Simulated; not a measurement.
Molecule: C2H, charge 0, multiplicity 2. It need not be the lowest isomer of its formula. SMILES: [C][CH]
Coordinates optimised at B3LYP-D3(BJ)/def2-TZVP:
```
C
C 1 1.2000
H 1 1.0642 2 180.00
```
Charge 0, spin multiplicity 2.

Property: vertical electron affinity (to the singlet state of charge -1; a negative value means that the extra electron is unbound and the number depends on the basis; each state is the SCF solution reached for its spin; the UHF <S^2> is 1.11 for the doublet (pure: 0.75); for the doublet T1 is 0.062), in eV. Correlated levels leave the core frozen unless marked. UHF or UKS for open shells. Spin-orbit coupling is left out. No relativistic terms. Anions need diffuse functions: def2-D sets add few. CBS marks a two-point X^-3 extrapolation of the correlation energy; Hartree-Fock from the larger set.

CCSD(T)/CBS(def2-TZVPPD,def2-QZVPPD) gives 2.88 eV.

Question: Another calculation gave 2.83 eV. Which level was it?
A. wB97X-V/def2-TZVPD
B. SVWN5/def2-TZVPD
C. r2SCAN/def2-TZVPD
D. PBE/def2-TZVPD

Answer: D, PBE/def2-TZVPD. The others give 3.08 (SVWN5), 2.97 (wB97X-V), 2.72 (r2SCAN) eV.
